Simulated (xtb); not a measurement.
**C3H6O2 (methoxyacetaldehyde) at GFN2-xTB**

Aim: the energy change on altering one bond length of C3H6O2 (methoxyacetaldehyde) at GFN2-xTB, from 2 runs. 

Program for the calculation: xtb 6.7.1.

6 further runs of the same task are left out: 4 that didn't finish, 2 set aside as unsound or not needed.

## Step 1: Starting point

The species is C3H6O2 (11 atoms), meant as a singlet with charge 0. SMILES: `COCC=O`. The shape was relaxed beforehand at GFN2-xTB. This is one conformer, not always the lowest.

Bond lengths: C1–O2 1.406 Å, O2–C3 1.403 Å, C3–C4 1.506 Å, C4–O5 1.197 Å, C1–H6 1.087 Å, C1–H7 1.097 Å, C1–H8 1.097 Å, C3–H9 1.103 Å, C3–H10 1.103 Å, C4–H11 1.105 Å. Some angles: C1–O2–C3 113.2°, O2–C3–C4 109.5°, C3–C4–O5 124.9°, O2–C1–H6 106.5°, O2–C1–H7 111.3°, O2–C1–H8 111.3°, O2–C3–H9 111.2°, O2–C3–H10 111.3°, C4–C3–H9 108.6°, C4–C3–H10 109.0°.

## Step 2: Energy and forces at GFN2-xTB

Input file .CHRG:

```
0
```

Input file .UHF:

```
0
```

Input file geom.xyz:

```xyz
11
start
C     -1.582154    -0.721827     0.072195
O     -0.181671    -0.759102    -0.046194
C      0.409822     0.512848    -0.005416
C      1.905148     0.376826    -0.117005
O      2.675319     1.292539    -0.145764
H     -1.923035    -1.753540     0.027960
H     -2.036441    -0.151222    -0.746798
H     -1.889458    -0.275745     1.025845
H      0.172461     1.032512     0.938564
H      0.044253     1.151181    -0.827223
H      2.231057    -0.677469    -0.168065
```

On the command line:

```bash
$ xtb geom.xyz --grad --json > geom.out 2> xtb.err
```

Output:

```text
* xtb version 6.7.1
[...]
          :  # basis functions                  26          :
[...]
          :  # electrons                        30          :
[...]
          :  Hamiltonian                  GFN2-xTB          :
[...]
          :  net charge                          0          :
          :  unpaired electrons                  0          :
[...]
   *** convergence criteria satisfied after 10 iterations ***
[...]
         ::                     SUMMARY                     ::
         :::::::::::::::::::::::::::::::::::::::::::::::::::::
         :: total energy             -17.570768871536 Eh    ::
         :: gradient norm              0.000373102577 Eh/a0 ::
         :: HOMO-LUMO gap              3.817908209446 eV    ::
         ::.................................................::
         :: SCC energy               -17.736688682457 Eh    ::
         :: -> isotropic ES            0.036793315068 Eh    ::
         :: -> anisotropic ES          0.002946044490 Eh    ::
         :: -> anisotropic XC          0.002135649267 Eh    ::
         :: -> dispersion             -0.004643473448 Eh    ::
         :: repulsion energy           0.165919810920 Eh    ::
         :: add. restraining           0.000000000000 Eh    ::
         :: total charge              -0.000000000000 e     ::
         :::::::::::::::::::::::::::::::::::::::::::::::::::::
[...]
        15        2.0000           -0.4160934             -11.3225 (HOMO)
        16                         -0.2757878              -7.5046 (LUMO)
[...]
     #   Z          covCN         q      C6AA      α(0)
     1   6          3.656     0.037    20.237     6.458
     2   8          1.702    -0.308    19.127     5.905
     3   6          3.706     0.059    19.726     6.349
     4   6          2.755     0.211    23.531     7.944
     5   8          0.856    -0.307    19.911     5.982
     6   1          0.925     0.067     2.124     2.279
     7   1          0.924     0.034     2.536     2.490
     8   1          0.924     0.033     2.539     2.492
     9   1          0.923     0.062     2.179     2.308
    10   1          0.923     0.062     2.181     2.310
    11   1          0.922     0.051     2.314     2.379
[...]
     #   Z sym  total        # sym  WBO       # sym  WBO       # sym  WBO
 ---------------------------------------------------------------------------
     1   6      3.948 --     2      0.992     6      0.979     7      0.977
                             8      0.977
     2   8      2.076 --     3      0.997     1      0.992
     3   6      3.961 --     4      0.999     2      0.997    10      0.937
                             9      0.935
     4   6      3.914 --     5      1.938     3      0.999    11      0.928
     5   8      2.103 --     4      1.938
     6   1      0.995 --     1      0.979
     7   1      0.999 --     1      0.977
     8   1      0.999 --     1      0.977
     9   1      0.996 --     3      0.935
    10   1      0.996 --     3      0.937
    11   1      0.997 --     4      0.928
[...]
molecular dipole:
                 x           y           z       tot (Debye)
 q only:       -1.005      -0.210       0.087
   full:       -1.237      -0.204       0.113       3.200
molecular quadrupole (traceless):
[...]
          | TOTAL ENERGY              -17.570768871536 Eh   |
          | GRADIENT NORM               0.000373102577 Eh/α |
          | HOMO-LUMO GAP               3.817908209446 eV   |
           -------------------------------------------------
[...]
```

Standard error:

```text
normal termination of xtb
```

Run time: 0.026 s. Hardware: 1 thread of Arm Neoverse V1, shared host.

## Step 3: The distorted shape: the charge distribution at GFN2-xTB

Input file struc.sdf:

```

     RDKit          3D

 11 10  0  0  0  0  0  0  0  0999 V2000
   -1.3721   -0.7274    0.0544 C   0  0  0  0  0  0  0  0  0  0  0  0
   -0.1817   -0.7591   -0.0462 O   0  0  0  0  0  0  0  0  0  0  0  0
    0.4098    0.5128   -0.0054 C   0  0  0  0  0  0  0  0  0  0  0  0
    1.9051    0.3768   -0.1170 C   0  0  0  0  0  0  0  0  0  0  0  0
    2.6753    1.2925   -0.1458 O   0  0  0  0  0  0  0  0  0  0  0  0
   -1.7130   -1.7591    0.0102 H   0  0  0  0  0  0  0  0  0  0  0  0
   -1.8264   -0.1568   -0.7646 H   0  0  0  0  0  0  0  0  0  0  0  0
   -1.6794   -0.2813    1.0081 H   0  0  0  0  0  0  0  0  0  0  0  0
    0.1725    1.0325    0.9386 H   0  0  0  0  0  0  0  0  0  0  0  0
    0.0443    1.1512   -0.8272 H   0  0  0  0  0  0  0  0  0  0  0  0
    2.2311   -0.6775   -0.1681 H   0  0  0  0  0  0  0  0  0  0  0  0
  2  1  1  0
  3  2  1  0
  4  3  1  0
  5  4  2  0
  6  1  1  0
  7  1  1  0
  8  1  1  0
  9  3  1  0
 10  3  1  0
 11  4  1  0
M  END
$$$$
```

On the command line:

```bash
$ xtb struc.sdf --chrg 0 --lmo --molden --gfn2 | tee out.txt
```

Output:

```text
* xtb version 6.7.1
[...]
          :  # basis functions                  26          :
[...]
          :  # electrons                        30          :
[...]
          :  Hamiltonian                  GFN2-xTB          :
[...]
          :  net charge                          0          :
          :  unpaired electrons                  0          :
[...]
   *** convergence criteria satisfied after 10 iterations ***
[...]
         ::                     SUMMARY                     ::
         :::::::::::::::::::::::::::::::::::::::::::::::::::::
         :: total energy             -17.529305352630 Eh    ::
         :: gradient norm              0.317745631477 Eh/a0 ::
         :: HOMO-LUMO gap              3.578621771393 eV    ::
         ::.................................................::
         :: SCC energy               -17.728820403291 Eh    ::
         :: -> isotropic ES            0.031981212997 Eh    ::
         :: -> anisotropic ES          0.001201212402 Eh    ::
         :: -> anisotropic XC         -0.001134416756 Eh    ::
         :: -> dispersion             -0.004832775832 Eh    ::
         :: repulsion energy           0.199515050661 Eh    ::
         :: add. restraining           0.000000000000 Eh    ::
         :: total charge              -0.000000000000 e     ::
         :::::::::::::::::::::::::::::::::::::::::::::::::::::
[...]
        15        2.0000           -0.4122901             -11.2190 (HOMO)
        16                         -0.2807782              -7.6404 (LUMO)
[...]
     #   Z          covCN         q      C6AA      α(0)
     1   6          3.805     0.099    18.952     6.197
     2   8          1.707    -0.259    18.297     5.775
     3   6          3.851     0.051    19.690     6.311
     4   6          2.755     0.209    23.573     7.951
     5   8          0.856    -0.300    19.787     5.964
     6   1          0.925     0.042     2.421     2.433
     7   1          0.924    -0.015     3.329     2.853
     8   1          0.924    -0.015     3.333     2.855
     9   1          0.923     0.068     2.105     2.269
    10   1          0.923     0.068     2.106     2.270
    11   1          0.922     0.053     2.287     2.365
[...]
     #   Z sym  total        # sym  WBO       # sym  WBO       # sym  WBO
 ---------------------------------------------------------------------------
     1   6      3.963 --     2      1.079     6      0.959     7      0.952
                             8      0.952
     2   8      2.174 --     1      1.079     3      0.965
     3   6      3.952 --     4      1.001     2      0.965    10      0.934
                             9      0.932
     4   6      3.915 --     5      1.943     3      1.001    11      0.928
     5   8      2.106 --     4      1.943
     6   1      0.997 --     1      0.959
     7   1      1.000 --     1      0.952
     8   1      1.000 --     1      0.952
     9   1      0.995 --     3      0.932
    10   1      0.995 --     3      0.934
    11   1      0.997 --     4      0.928
[...]
molecular dipole:
                 x           y           z       tot (Debye)
 q only:       -0.681      -0.213       0.060
   full:       -0.925      -0.255       0.083       2.448
molecular quadrupole (traceless):
[...]
          | TOTAL ENERGY              -17.529305352630 Eh   |
          | GRADIENT NORM               0.317745631477 Eh/α |
          | HOMO-LUMO GAP               3.578621771393 eV   |
           -------------------------------------------------
[...]
```

Standard error:

```text
normal termination of xtb
```

It also wrote xtblmoinfo:

```text
11
 6       -2.5928932156       -1.3745867830        0.1028011012  0.9872663838E-01
 8       -0.3433632368       -1.4344911012       -0.0873053470 -0.2593341589E+00
 6        0.7744097659        0.9690515567       -0.0102045211  0.5083020286E-01
 6        3.6001172400        0.7120488038       -0.2210979566  0.2087072956E+00
 8        5.0555843012        2.4424710161       -0.2755220690 -0.3002409034E+00
 1       -3.2371008515       -3.3242172258        0.0192752065  0.4208400919E-01
 1       -3.4513957940       -0.2963090563       -1.4448845949 -0.1482449903E-01
 1       -3.1736060537       -0.5315799589        1.9050329062 -0.1504986260E-01
 1        0.3259777565        1.9511422237        1.7736969406  0.6823114332E-01
 1        0.0837148673        2.1754527147       -1.5631814503  0.6815201660E-01
 1        4.2161679566       -1.2802894494       -0.3176629615  0.5271811805E-01
   15    0.96299655   -0.28077819   -0.41675524  -17.72882108
 1       -1.3063675165       -1.3576005697       -0.0019838810
 1        0.0971207023       -0.4168546498       -0.0520348996
 3        4.4938464165        1.7279435396        0.2281456739
 3        4.4273762703        1.7545667887       -0.7344509959
 1        2.1573100090        0.8415868282       -0.1158296466
 2       -0.1713673621       -1.6842372417        0.3095463812
 2       -0.2421542406       -1.6239699125       -0.5378456116
 2        4.8404259682        2.9249370098       -0.2474988401
 1        0.5386987925        1.5911331177        1.1354881525
 1        0.3779686987        1.7357650995       -1.0173256397
 2        5.5512108803        2.2941167355       -0.3139090836
 1        3.9940886497       -0.5934081674       -0.2838265896
 1       -3.0175600052       -2.6403737068        0.0490940325
 1       -3.0044822693       -0.8002299666        1.3204340935
 1       -3.1918847561       -0.6417024732       -0.9388741851
  0.057775  0.246386  0.083946  0.044908  0.283556  0.003154  0.075591  0.075329  0.023801  0.024338
  0.081216
  0.000483  0.000034  0.001984  0.595195  0.353989  0.000003  0.000012  0.000006  0.025161  0.023133
  0.000000
```

It took 0.026 s on 1 thread of Arm Neoverse V1, shared host.

Atomic charges (e):

```tsv
atom	Mulliken
C1	+0.099
O2	-0.259
C3	+0.051
C4	+0.209
O5	-0.300
H6	+0.042
H7	-0.015
H8	-0.015
H9	+0.068
H10	+0.068
H11	+0.053
```

## Step 4: What came out

At GFN2-xTB:

```
                                                         quantity          value
                                        first shape: total energy   -17.57077 Eh
                                       first shape: dipole moment         3.20 D
                                         first shape: HOMO energy      -11.32 eV
                                         first shape: LUMO energy       -7.50 eV
                                       first shape: HOMO–LUMO gap        3.82 eV
                                   first shape: dispersion energy  -12.19 kJ/mol
                            first shape: largest force on an atom     0.010 eV/Å
                      first shape: mean polarisability (D4 model)     46.9 bohr³
                                    distorted shape: total energy   -17.52931 Eh
                                   distorted shape: dipole moment         2.45 D
                                     distorted shape: HOMO energy      -11.22 eV
                                     distorted shape: LUMO energy       -7.64 eV
                                   distorted shape: HOMO–LUMO gap        3.58 eV
                               distorted shape: dispersion energy  -12.69 kJ/mol
                  distorted shape: mean polarisability (D4 model)     47.2 bohr³
energy change with the C1–O2 bond shortened from 1.406 to 1.195 Å       1.128 eV
```

What this shows: With the C1–O2 bond shortened from 1.406 to 1.195 Å the energy rises by 1.13 eV (109 kJ/mol).
